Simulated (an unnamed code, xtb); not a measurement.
## Ranking isomers of C3H2FN2−

4 gas-phase structures of C3H2FN2−, from a drawn sample of its isomers (lower ones may exist). Each was relaxed with GFN2-xTB:

A. `Fc1c[n-]cn1`, a singlet
B. `Fc1ccn[n-]1`, a singlet
C. `Fc1cn[n-]c1`, a singlet
D. `Fc1ncc[n-]1`, a singlet

Q: Estimate their order in r2SCAN-D4/def2-SVPD//GFN2-xTB energy at these geometries, lowest first.

A: Calculated order at r2SCAN-D4/def2-SVPD//GFN2-xTB: D (0.000), A (0.166), B (0.900), C (1.180) eV.

Energies above the lowest of each column, in eV; the last columns are at r2SCAN-D4/def2-SVPD geometries and were run for some of them only (a dash: not run or not comparable):

```json
{"structure": "D", "GFN2-xTB": "0.000", "HF/STO-3G": "0.000", "r2SCAN-D4/def2-SVPD//GFN2-xTB": "0.000", "r2SCAN-D4/def2-SVPD": "0.000", "CCSD(T)/def2-SVPD + ΔMP2/def2-TZVPPD": "0.000"}
{"structure": "A", "GFN2-xTB": "0.111", "HF/STO-3G": "0.079", "r2SCAN-D4/def2-SVPD//GFN2-xTB": "0.166", "r2SCAN-D4/def2-SVPD": "0.159", "CCSD(T)/def2-SVPD + ΔMP2/def2-TZVPPD": "0.162"}
{"structure": "B", "GFN2-xTB": "0.795", "HF/STO-3G": "0.548", "r2SCAN-D4/def2-SVPD//GFN2-xTB": "0.900", "r2SCAN-D4/def2-SVPD": "0.893", "CCSD(T)/def2-SVPD + ΔMP2/def2-TZVPPD": "0.849"}
{"structure": "C", "GFN2-xTB": "0.903", "HF/STO-3G": "0.695", "r2SCAN-D4/def2-SVPD//GFN2-xTB": "1.180", "r2SCAN-D4/def2-SVPD": "–", "CCSD(T)/def2-SVPD + ΔMP2/def2-TZVPPD": "–"}
```

Every level run on D puts it lowest or level with the lowest. Frequencies (GFN2-xTB) were run for A, B, D alone. ΔMP2 is the change of the MP2 energy from the smaller to the larger basis.

Over these structures GFN2-xTB departs from r2SCAN-D4/def2-SVPD//GFN2-xTB by 0.084 eV on average once a common shift is removed. The r2SCAN-D4/def2-SVPD//GFN2-xTB energy: about 0.72 s on a shared host (unnamed code, xtb 6.7.1).

Hardware used for the timed runs behind this: 2 threads of AMD EPYC 9R45 (Zen 5). The machines were shared with other jobs.
